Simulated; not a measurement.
## Al₂C⁺, quartet in cc-pVDZ: errors against UCCSDT(Q)

Geometry: that of the Al2C, triplet, kept fixed.

```csv
atom,x (Å),y (Å),z (Å)
Al,0.0000,0.0000,2.4194
Al,0.0000,0.0000,-0.2619
C,0.0000,0.0000,-2.1574
```

Basis cc-pVDZ. Correlated methods freeze the noble-gas cores, which leaves 9 electrons in 39 orbitals. Prefix R: restricted or restricted open-shell reference; prefix U: unrestricted. Active spaces: frontier = (9e, 11o) about the gap.

Full CI isn't at hand for all of this; UCCSDT(Q) serves as the reference, and is uncertain by about the last step of the cluster series. The frozen core follows each run's orbitals, which can shift R against U totals by a few meV.

For open shells CISD is restricted-active-space CI with the open shells as a complete middle space.

* UHF ⟨S²⟩: 3.941
* ⟨S²⟩ of the determinant under UCCSD: 3.758
* T1 diagnostic (RCCSD): 0.0423
* largest doubles amplitude (RCCSD): 0.086
* T1 diagnostic (UCCSD): 0.0392

```csv
level,E − E(RHF) (eV)
RMP2,-3.6084
UMP2,-3.6172
RCCSD,-4.7911
UCCSD,-4.7937
RCCSD(T),-4.9539
UCCSD(T),-4.9555
```

Task: Estimate how far UCCSDT(Q) in cc-pVDZ lies from RCCSD(T). The table doesn't fix it; the size of (T) and the diagnostics are the guide.

Result: UCCSDT(Q) in cc-pVDZ lies 71 meV below RCCSD(T), which is 44 % of the (T) step (-163 meV). T1 is raised, and the rest is a large part of (T). The miss exceeds 1 kcal/mol.

The other levels:

| level | E − E(UCCSDT(Q)) (meV) | share of correlation (%) | wall time |
| --- | --- | --- | --- |
| CISD | 632 | 87.43 | 7.5 s |
| BCCD(T) | 67 | 98.67 | 4.3 s |
| RCCSDT | 15 | 99.70 | – |
| UCCSDT | 14 | 99.73 | – |
| RCCSDT(Q) | 2 | 99.96 | 27 s |
| CASSCF (frontier space) | 3024 | 39.82 | – |
| NEVPT2 (frontier space) | 909 | 81.92 | 27 s |

The correlation energy at UCCSDT(Q), counted from RHF, is -5.025 eV. That run took 31 s on 1 thread of Arm Neoverse V1, shared host.

Run but not shown, since their state or frozen core can't be matched to the reference's or they repeat it: UHF.

Times hold each run's SCF and search for its determinant on a shared host, so for small cases they say little of a method's own cost; they ran on 1 thread of Arm Neoverse V1.
